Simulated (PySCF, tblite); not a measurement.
# C3H4N2: metal-cation adducts

Aim: compute the metal-cation adducts of C3H4N2 (`c1cn[nH]c1`).

Computed with tblite 0.8.0 and PySCF 2.14.0 and routines of our own; the level stands in each step. Atoms count from 0.

## 1. The system as given

9 atoms, charge 0, multiplicity 1; geometry from: start built from the parent or by distance geometry.

## 2. Optimising the geometry with GFN2-xTB

What the job is given:

```
{"job": {"kind": "relax", "xc": "GFN2-xTB", "basis": "xTB"}, "charge": 0, "multiplicity": 1}
C      0.198100     0.943900     0.093700
C      1.253900     0.118600    -0.115200
N      0.747700    -1.130100    -0.192600
N     -0.570000    -1.101200    -0.107400
C     -0.947300     0.147300     0.108200
H      0.178200     2.037800     0.220600
H      2.315700     0.369900    -0.160200
H     -1.221200    -1.915600    -0.123500
H     -1.927900     0.541200     0.226100
```

Started as:

```sh
> OMP_NUM_THREADS=1 python redox_run.py task.json out
```

One launch serves the whole session: the jobs run in the order shown.

The program printed:

```text
step      E/eV     max force
  0    -388.19015    2.876
  1    -388.39232    1.260
  2    -388.46380    0.836
  3    -388.50854    0.629
  4    -388.52472    0.359
  5    -388.53365    0.293
  6    -388.54536    0.264
  7    -388.55028    0.187
  8    -388.55203    0.092
  9    -388.55258    0.050
 10    -388.55275    0.038
 11    -388.55282    0.032
 12    -388.55289    0.028
 13    -388.55294    0.030
 14    -388.55297    0.017
 15    -388.55299    0.010
 16    -388.55300    0.008
```

Along the way:

```
step  energy from step 0 (eV)  largest force (eV/Å)
   0                   0.0000                2.8758
   1                  -0.2022                1.2600
   2                  -0.2736                0.8362
   3                  -0.3184                0.6289
   4                  -0.3346                0.3587
   5                  -0.3435                0.2926
   6                  -0.3552                0.2636
   7                  -0.3601                0.1867
   8                  -0.3619                0.0920
   9                  -0.3624                0.0501
  10                  -0.3626                0.0377
  11                  -0.3627                0.0318
  12                  -0.3627                0.0285
  13                  -0.3628                0.0298
  14                  -0.3628                0.0170
  15                  -0.3628                0.0104
  16                  -0.3628                0.0081
```

Distances of close pairs at the start and the end, largest changes first:

```
 bond  before (Å)  after (Å)  change (Å)
C0–C1       1.356      1.403      +0.047
N3–H7       1.043      1.008      -0.035
C1–N2       1.350      1.317      -0.032
C0–H5       1.101      1.070      -0.031
N3–C4       1.322      1.349      +0.027
C0–C4       1.395      1.374      -0.022
C1–H6       1.092      1.071      -0.021
N2–N3       1.321      1.329      +0.008
```

The next job starts from the end point, and lists it.

## 3. Infrared spectrum with GFN2-xTB

What the job is given:

```
{"job": {"kind": "ir", "xc": "GFN2-xTB", "basis": "xTB"}, "charge": 0, "multiplicity": 1}
C      0.167909     0.993854     0.098614
C      1.219428     0.086393    -0.101907
N      0.767398    -1.146149    -0.209857
N     -0.552441    -1.055929    -0.083652
C     -0.963476     0.214876     0.104509
H      0.234535     2.054879     0.219910
H      2.269972     0.285509    -0.170003
H     -1.118651    -1.887870    -0.132892
H     -1.997552     0.466423     0.224918
```

The program printed:

```text
mode    cm-1     km/mol
  1     557.4     22.21
  2     610.8      5.73
  3     661.4     47.65
  4     788.3     12.77
  5     822.2      8.53
  6     857.9      0.53
  7     872.2      2.89
  8     888.2      9.23
  9    1043.4     16.23
 10    1058.9     20.46
 11    1119.5      9.07
 12    1179.6     23.80
 13    1207.6     19.15
 14    1363.3      5.02
 15    1390.9     37.30
 16    1420.9      1.52
 17    1531.1     22.78
 18    3171.1      8.51
 19    3177.2     28.68
 20    3192.6     24.30
 21    3458.4     12.96
ZPE 181.670  H(298)-E 194.073  G(298)-E 112.712 kJ/mol  S 272.89 J/(mol K)
```

Which atoms move in the most intense modes:

```
cm⁻¹  km/mol                               atoms
 557    22.2           N3 44 %, H7 18 %, C4 18 %
 661    47.6           H7 48 %, N2 28 %, C1 16 %
1059    20.5           H5 57 %, H8 14 %, N2 12 %
1180    23.8  H7 34 %, N2 22 %, H6 14 %, N3 12 %
1391    37.3  C0 25 %, C1 25 %, N2 19 %, C4 19 %
1531    22.8  C1 30 %, C4 26 %, C0 20 %, N2 16 %
3177    28.7                             H6 78 %
3193    24.3                    H5 71 %, H6 11 %
```

## 4. Geometry optimisation at PBE0-D3(BJ)/def2-SVP

Settings changed since step 3:

```diff
@@ -1,2 +1,2 @@
-{"job": {"kind": "ir", "xc": "GFN2-xTB", "basis": "xTB"}, "charge": 0, "multiplicity": 1}
+{"job": {"xc": "PBE0", "basis": "def2-SVP", "d3": "d3bj", "grid": 1, "kind": "geom"}, "charge": 0, "multiplicity": 1}
 C      0.167909     0.993854     0.098614
```

The program printed:

```text
step   0  E = -225.78488078  max force = 0.016486
step   1  E = -225.78599158  max force = 0.003397
step   2  E = -225.78600538  max force = 0.000287
optimisation converged
```

Wall time 12 s (1 thread of Arm Neoverse N1, shared host).

Relaxation path:

```
step  energy from step 0 (eV)  largest force component (eV/Å)
   0                   0.0000                          0.8477
   1                  -0.0302                          0.1747
   2                  -0.0306                          0.0148
```

Distances of close pairs at the start and the end, largest changes first:

```
 bond  before (Å)  after (Å)  change (Å)
C1–H6       1.071      1.090      +0.018
C0–H5       1.070      1.087      +0.017
C4–H8       1.071      1.088      +0.017
C0–C1       1.403      1.413      +0.010
C1–N2       1.317      1.326      +0.009
C0–C4       1.374      1.381      +0.008
N3–C4       1.349      1.353      +0.004
N3–H7       1.008      1.011      +0.004
```

The end geometry stands in the next job.

```
                         at the end point                value
  point group (found at 0.08 Å tolerance)                   Cs
rotational constants (GHz, main isotopes)  9.702, 9.493, 4.798
                        dipole moment (D)                 2.31
```

## 5. Single point (C3H4N2): wB97X-D3(BJ)/def2-TZVP

Geometry: PBE0-D3(BJ)/def2-SVP.

What the job is given:

```
{"job": {"kind": "sp", "xc": "wB97X", "basis": "def2-TZVP", "d3": "d3bj", "grid": 2}, "charge": 0, "multiplicity": 1}
C      0.170137     1.000671     0.095251
C      1.221862     0.077468    -0.101919
N      0.769898    -1.164457    -0.206688
N     -0.547875    -1.053810    -0.080725
C     -0.968853     0.219150     0.102696
H      0.231686     2.079426     0.215355
H      2.291587     0.273251    -0.171268
H     -1.120378    -1.886296    -0.127865
H     -2.021380     0.467638     0.222223
```

The program printed:

```text
coarse grid: 7864 points
cycle   1  E = -226.3547738528  dE =  1.187e+00  |g| = 3.576e-01  |ddm| = 2.393e+00
cycle   2  E = -226.3683004524  dE = -1.353e-02  |g| = 3.319e-01  |ddm| = 5.189e-01
cycle   3  E = -226.3893775742  dE = -2.108e-02  |g| = 5.330e-02  |ddm| = 1.958e-01
cycle   4  E = -226.3900485118  dE = -6.709e-04  |g| = 1.360e-02  |ddm| = 9.060e-02
cycle   5  E = -226.3901014005  dE = -5.289e-05  |g| = 6.011e-03  |ddm| = 3.299e-02
cycle   6  E = -226.3901130515  dE = -1.165e-05  |g| = 1.669e-03  |ddm| = 1.314e-02
cycle   7  E = -226.3901144441  dE = -1.393e-06  |g| = 9.737e-04  |ddm| = 4.850e-03
final grid: 77096 points
cycle   8  E = -226.3730455654  dE = -3.390e-05  |g| = 2.577e-03  |ddm| = 3.328e-02
cycle   9  E = -226.3730462770  dE = -7.116e-07  |g| = 2.244e-03  |ddm| = 4.138e-03
cycle  10  E = -226.3730472471  dE = -9.701e-07  |g| = 3.984e-04  |ddm| = 1.409e-03
cycle  11  E = -226.3730472940  dE = -4.682e-08  |g| = 2.290e-04  |ddm| = 4.825e-04
cycle  12  E = -226.3730473092  dE = -1.523e-08  |g| = 4.609e-05  |ddm| = 1.982e-04
cycle  13  E = -226.3730473109  dE = -1.751e-09  |g| = 2.318e-05  |ddm| = 9.852e-05
converged SCF energy = -226.3730473109
```

Wall time 11 s (1 thread of Arm Neoverse N1, shared host).

## 6. Optimising the geometry with GFN2-xTB

This step treats C3H4AgN2+, `c1cn[nH]c1.[Ag+]`.

What the job is given:

```
{"job": {"kind": "relax", "xc": "GFN2-xTB", "basis": "xTB"}, "charge": 1, "multiplicity": 1}
C      0.186400     0.994600     0.090000
C      1.211100     0.086100    -0.124900
N      0.787300    -1.172100    -0.203500
N     -0.550400    -1.039200    -0.101300
C     -0.972100     0.215300     0.114000
H      0.220700     2.077700     0.206600
H      2.292000     0.279100    -0.182300
H     -1.108900    -1.877300    -0.122800
H     -2.012400     0.460800     0.221000
Ag     2.023000    -2.940000    -0.839300
```

The program printed:

```text
step      E/eV     max force
  0    -483.50303    2.019
  1    -483.56061    0.849
  2    -483.58468    0.367
  3    -483.59905    0.260
  4    -483.60267    0.227
  5    -483.60755    0.137
  6    -483.60979    0.136
  7    -483.61093    0.081
  8    -483.61152    0.072
  9    -483.61181    0.037
 10    -483.61194    0.035
 11    -483.61205    0.041
 12    -483.61224    0.045
 13    -483.61255    0.058
 14    -483.61290    0.070
 15    -483.61323    0.058
 16    -483.61355    0.055
 17    -483.61389    0.063
 18    -483.61424    0.062
 19    -483.61459    0.075
 20    -483.61494    0.062
 21    -483.61526    0.056
 22    -483.61551    0.048
 23    -483.61563    0.022
 24    -483.61568    0.017
 25    -483.61572    0.018
 26    -483.61576    0.023
 27    -483.61580    0.021
 28    -483.61584    0.018
 29    -483.61587    0.016
 30    -483.61589    0.015
 31    -483.61592    0.018
 32    -483.61596    0.019
 33    -483.61599    0.016
 34    -483.61603    0.019
 35    -483.61607    0.017
 36    -483.61610    0.013
 37    -483.61612    0.014
 38    -483.61613    0.014
 39    -483.61615    0.013
 40    -483.61616    0.013
 41    -483.61617    0.007
```

Step by step: (not every step is listed)

```
step  energy from step 0 (eV)  largest force (eV/Å)
   0                   0.0000                2.0190
   1                  -0.0576                0.8490
   2                  -0.0816                0.3667
   3                  -0.0960                0.2605
   4                  -0.0996                0.2271
   5                  -0.1045                0.1372
   6                  -0.1068                0.1360
   7                  -0.1079                0.0808
   8                  -0.1085                0.0718
  10                  -0.1089                0.0347
  12                  -0.1092                0.0447
  14                  -0.1099                0.0699
  16                  -0.1105                0.0548
  18                  -0.1112                0.0620
  20                  -0.1119                0.0618
  22                  -0.1125                0.0476
  24                  -0.1126                0.0171
  26                  -0.1127                0.0229
  28                  -0.1128                0.0183
  30                  -0.1129                0.0147
  32                  -0.1129                0.0188
  34                  -0.1130                0.0189
  36                  -0.1131                0.0132
  37                  -0.1131                0.0141
  38                  -0.1131                0.0144
  39                  -0.1131                0.0132
  40                  -0.1131                0.0127
  41                  -0.1131                0.0071
```

Distances of close pairs at the start and the end, largest changes first:

```
  bond  before (Å)  after (Å)  change (Å)
N2–Ag9       2.249      2.202      -0.046
 C1–H6       1.099      1.076      -0.023
 C0–H5       1.090      1.070      -0.020
 C0–C4       1.396      1.380      -0.016
 C1–N2       1.330      1.340      +0.010
 N3–C4       1.341      1.336      -0.004
 N3–H7       1.007      1.012      +0.004
 C0–C1       1.386      1.390      +0.004
```

The next job starts from the end point, and lists it.

## 7. Infrared spectrum with GFN2-xTB

What the job is given:

```
{"job": {"kind": "ir", "xc": "GFN2-xTB", "basis": "xTB"}, "charge": 1, "multiplicity": 1}
C      0.185218     0.977709     0.101354
C      1.228918     0.095793    -0.153172
N      0.760785    -1.152125    -0.288463
N     -0.573002    -1.064789    -0.121001
C     -0.951858     0.194996     0.114399
H      0.251907     2.034531     0.252766
H      2.280228     0.307249    -0.242453
H     -1.171392    -1.878545    -0.177030
H     -1.976802     0.464273     0.275099
Ag     2.042799    -2.894092    -0.704056
```

The program printed:

```text
mode    cm-1     km/mol
  1      85.1      5.86
  2     112.3      3.98
  3     185.5      2.26
  4     563.7     21.67
  5     599.3      0.55
  6     637.3     83.75
  7     805.5     42.57
  8     850.1      0.48
  9     856.0      4.67
 10     858.7      2.09
 11     889.8      0.95
 12    1037.6     56.29
 13    1058.8     22.22
 14    1104.5     16.72
 15    1166.0     31.91
 16    1205.2     21.92
 17    1319.3     45.62
 18    1364.8     42.90
 19    1444.2      7.97
 20    1502.2     13.10
 21    3115.0      1.67
 22    3175.6     10.71
 23    3205.4     10.77
 24    3397.2     73.05
ZPE 182.664  H(298)-E 200.501  G(298)-E 99.884 kJ/mol  S 337.47 J/(mol K)
```

Which atoms move in the most intense modes:

```
cm⁻¹  km/mol                               atoms
 637    83.8           H7 62 %, N2 22 %, C1 11 %
 806    42.6           H6 38 %, H8 31 %, H5 12 %
1038    56.3           H6 40 %, H8 31 %, N2 11 %
1059    22.2                             H5 70 %
1166    31.9           H7 35 %, N2 24 %, H6 19 %
1319    45.6           N2 36 %, C1 27 %, C4 18 %
1365    42.9  C1 26 %, N3 24 %, C0 21 %, N2 10 %
3397    73.0                             H7 93 %
```

## 8. Optimising the geometry at PBE0-D3(BJ)/def2-SVP

This step treats C3H4AgN2+, `c1cn[nH]c1.[Ag+]`.

Settings changed since step 7:

```diff
@@ -1,2 +1,2 @@
-{"job": {"kind": "ir", "xc": "GFN2-xTB", "basis": "xTB"}, "charge": 1, "multiplicity": 1}
+{"job": {"xc": "PBE0", "basis": "def2-SVP", "d3": "d3bj", "grid": 1, "kind": "geom"}, "charge": 1, "multiplicity": 1}
 C      0.185218     0.977709     0.101354
```

The program printed:

```text
step   0  E = -372.52107743  max force = 0.012904
step   1  E = -372.52187643  max force = 0.005531
step   2  E = -372.52222443  max force = 0.005883
step   3  E = -372.52194327  max force = 0.013042
step   4  E = -372.52266442  max force = 0.002995
step   5  E = -372.52229721  max force = 0.011337
step   6  E = -372.52261719  max force = 0.004932
step   7  E = -372.52270156  max force = 0.000366
step   8  E = -372.52270317  max force = 0.000139
optimisation converged
```

Run time: 90 s. Hardware: 1 thread of Arm Neoverse N1, shared host.

Relaxation path: (the energy doesn't fall at every step)

```
step  energy from step 0 (eV)  largest force component (eV/Å)
   0                   0.0000                          0.6636
   1                  -0.0217                          0.2844
   2                  -0.0312                          0.3025
   3                  -0.0236                          0.6706
   4                  -0.0432                          0.1540
   5                  -0.0332                          0.5830
   6                  -0.0419                          0.2536
   7                  -0.0442                          0.0188
   8                  -0.0442                          0.0071
```

Distances of close pairs at the start and the end, largest changes first:

```
  bond  before (Å)  after (Å)  change (Å)
N2–Ag9       2.202      2.135      -0.067
 C0–H5       1.070      1.087      +0.017
 C4–H8       1.072      1.089      +0.017
 C1–H6       1.076      1.089      +0.013
 C0–C1       1.390      1.398      +0.008
 N2–N3       1.347      1.339      -0.008
 N3–C4       1.336      1.343      +0.007
 C0–C4       1.380      1.385      +0.004
```

The final coordinates are the input of the step that follows.

```
                         at the end point                value
  point group (found at 0.08 Å tolerance)                   Cs
rotational constants (GHz, main isotopes)  9.458, 1.006, 0.909
```

## 9. Single point (C3H4AgN2+): wB97X-D3(BJ)/def2-TZVP

Geometry: PBE0-D3(BJ)/def2-SVP.

What the job is given:

```
{"job": {"kind": "sp", "xc": "wB97X", "basis": "def2-TZVP", "d3": "d3bj", "grid": 2}, "charge": 1, "multiplicity": 1}
C      0.262875     0.986824     0.092949
C      1.262865     0.043694    -0.163567
N      0.729147    -1.177358    -0.287375
N     -0.589638    -1.025208    -0.114124
C     -0.913944     0.257513     0.116784
H      0.380993     2.056986     0.241311
H      2.336696     0.194930    -0.263084
H     -1.219781    -1.817192    -0.161890
H     -1.946599     0.560797     0.280164
Ag     1.773446    -2.997394    -0.683945
```

The program printed:

```text
coarse grid: 43880 points
cycle   1  E = -370.5184390194  dE = -6.795e+00  |g| = 3.389e+00  |ddm| = 8.668e+00
cycle   2  E = -329.5504318377  dE =  4.097e+01  |g| = 8.316e+00  |ddm| = 3.555e+01
cycle   3  E = -371.5052946681  dE = -4.195e+01  |g| = 1.873e+00  |ddm| = 3.527e+01
cycle   4  E = -372.7825656544  dE = -1.277e+00  |g| = 1.358e+00  |ddm| = 5.389e+00
cycle   5  E = -373.1344656573  dE = -3.519e-01  |g| = 4.756e-01  |ddm| = 9.543e-01
cycle   6  E = -373.1704352671  dE = -3.597e-02  |g| = 2.875e-01  |ddm| = 4.932e-01
cycle   7  E = -373.1888305536  dE = -1.840e-02  |g| = 1.280e-01  |ddm| = 1.927e-01
cycle   8  E = -373.1942800042  dE = -5.449e-03  |g| = 3.269e-02  |ddm| = 2.357e-01
cycle   9  E = -373.1945406214  dE = -2.606e-04  |g| = 8.606e-03  |ddm| = 2.712e-02
cycle  10  E = -373.1945710279  dE = -3.041e-05  |g| = 3.514e-03  |ddm| = 1.357e-02
cycle  11  E = -373.1945754565  dE = -4.429e-06  |g| = 1.702e-03  |ddm| = 4.757e-03
final grid: 91536 points
cycle  12  E = -373.1945499078  dE = -7.733e-07  |g| = 1.430e-03  |ddm| = 3.079e-03
cycle  13  E = -373.1945499827  dE = -7.497e-08  |g| = 1.680e-03  |ddm| = 1.889e-03
cycle  14  E = -373.1945505293  dE = -5.465e-07  |g| = 1.896e-04  |ddm| = 9.208e-04
cycle  15  E = -373.1945505569  dE = -2.764e-08  |g| = 1.363e-04  |ddm| = 3.330e-04
cycle  16  E = -373.1945505718  dE = -1.486e-08  |g| = 3.245e-05  |ddm| = 3.916e-04
cycle  17  E = -373.1945505721  dE = -3.419e-10  |g| = 8.993e-06  |ddm| = 3.378e-05
converged SCF energy = -373.1945505721
```

Run time: 30 s. Hardware: 1 thread of Arm Neoverse N1, shared host; peak memory 0.79 GiB.

(Continued in part 2 of 4.)
